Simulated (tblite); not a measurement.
C4H5FN (doublet state).
Numbering: `[F:1]/[CH:2]=[CH:3]/[C@@H:4]1[CH:5][NH:6]1` (hydrogens: H7 on C2; H8 on C3; H9 on C4; H10 on C5; H11 on N6)

The geometry is computed with GFN2-xTB (gas phase). This method treats the open shell by occupation alone, without spin polarisation.

Task: Give the optimised bond lengths and angles.

Result: 
```
  bond  length (Å)
 F1–C2       1.343
 C2=C3       1.323
 C3–C4       1.475
 C4–C5       1.472
 C5–N6       1.383
 C4–N6       1.470
 C2–H7       1.081
 C3–H8       1.079
 C4–H9       1.087
C5–H10       1.071
N6–H11       1.013
```

A selection of angles:
```
    angle  degrees
 F1–C2–C3    121.7
 F1–C2–H7    112.0
 C3–C2–H7    126.4
 C2–C3–C4    123.5
 C2–C3–H8    119.5
 C4–C3–H8    117.0
 C3–C4–C5    119.8
 C3–C4–N6    120.4
 C3–C4–H9    114.3
 C5–C4–N6     56.1
 C5–C4–H9    120.8
 N6–C4–H9    112.8
 C4–C5–N6     61.9
C4–C5–H10    130.4
N6–C5–H10    124.4
C5–N6–H11    120.6
 C4–N6–C5     62.0
C4–N6–H11    119.1
```

Dihedral angles: F1–C2–C3–C4 179° (antiperiplanar); C2–C3–C4–C5 23° (synperiplanar); C3–C4–C5–N6 -109° (anticlinal); C3–C4–N6–C5 107° (anticlinal).

C3 (carbon bonded to 2 C and H) is planar (angles 123.5°, 119.5° and 117.0°, sum 360.0°, 0.01 Å off the plane of its three neighbours). The 3-membered ring C4–C5–N6 has internal angles of 56.1° to 62.0°. N6 (nitrogen bonded to 2 C and H) is pyramidal (angles 120.6°, 119.1° and 62.0°, sum 301.7°, 0.51 Å off the plane of its three neighbours). C2 (carbon bonded to C, F and H) is planar (angles 126.4°, 121.7° and 112.0°, sum 360.0°, 0.00 Å off the plane of its three neighbours). C5 (carbon bonded to C, N and H) is pyramidal (angles 130.4°, 124.4° and 61.9°, sum 316.7°, 0.43 Å off the plane of its three neighbours). The 2 C–N bonds span 1.383 Å (C5–N6, drawn single) to 1.470 Å (C4–N6, drawn single), a spread of 0.087 Å. Of the pairs four or more bonds apart, C5···H7 is among the closest relative to their van der Waals radii: 2.77 Å, 95 % of the sum of Bondi's values.

Point group: C1 (no symmetry element, even within 0.4 Å). Its GFN2-xTB frequencies are all real (lowest 75 cm⁻¹).

One conformer stands for the species.

Wall-clock times with 11 atoms in the input: GFN2-xTB harmonic vibrations run, 0.2 s; GFN2-xTB geometry optimisation, 0.34 s. They ran on one thread of Intel Xeon at 2.7 GHz. Each time covers all that its run computed. The hosts were shared, so the times are rough.
